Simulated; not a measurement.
Input file:

```yaml
crystal:
  periodic: [false, false, false]
  atoms:
    - {symbol: As, position_ang: [0.000000, -0.024705, 0.000000]}
    - {symbol: H, position_ang: [0.000000, 0.918197, -0.958901]}
    - {symbol: H, position_ang: [0.000000, 0.918195, 0.958902]}
basis:
  gaussian: {orbitals: 6-31G}
total_charge: 1
correlation: {method: fic_mrcisd_q, electrons: valence, active_space: {window: {electrons: 2, orbitals: 2}, states: [{multiplicity: 1, irrep: Sigma, weights: [1]}]}}
accuracy: high
scf: {omitted_lower_state_checks: [cluster_reference]}
```

```sh
$ dft run in.yaml --threads 1 --pin off --events-out ev --progress --plain --max-ram 2393MiB
```

Question: One thing in this input was set wrong on purpose, beside settings that are merely unusual. What is the gravest fault, and what does the program do?

Answer: Irrep not in the group. How the run ends: stopped by an error.
```
these checks for a lower state are left out or cut short: cluster_reference
the irreps are read with x along [1.000, -0.000, 0.000], y along [0.000, 0.000, -1.000] and z along [0.000, 1.000, 0.000] of the geometry given
518 factors; integrals over basis functions are off by at most 3.9e-9 eV
mean field evaluation 1: about -60806.8834 eV, gradient 7.7e0 eV
mean field evaluation 2: about -60806.8861 eV, gradient 7.7e0 eV
mean field evaluation 4: about -60807.0745 eV, gradient 9.2e-1 eV
mean field evaluation 8: about -60807.0751 eV, gradient 1.7e-4 eV
mean field -60807.07514058 eV, -2234.6187949005 hartree, gradient 1.7e-8 eV, S^2 0.000000; 0 other end points of the search recorded, 0 dependent functions left out; unrestricted orbitals would lower it
reference -60807.07514058 eV, -2234.6187949005 hartree; 17, 17 occupied and 16, 16 virtual orbitals, 518 factors
Error: the irrep Sigma is not accepted for these orbitals, which take A1, B1, B2, A2, or 1 to 4
```

The run behind this (3 atoms in its input) lasted 0.33 s of wall time on one thread of Arm Neoverse V2. The host was shared, so the time is rough. The program was a development build.
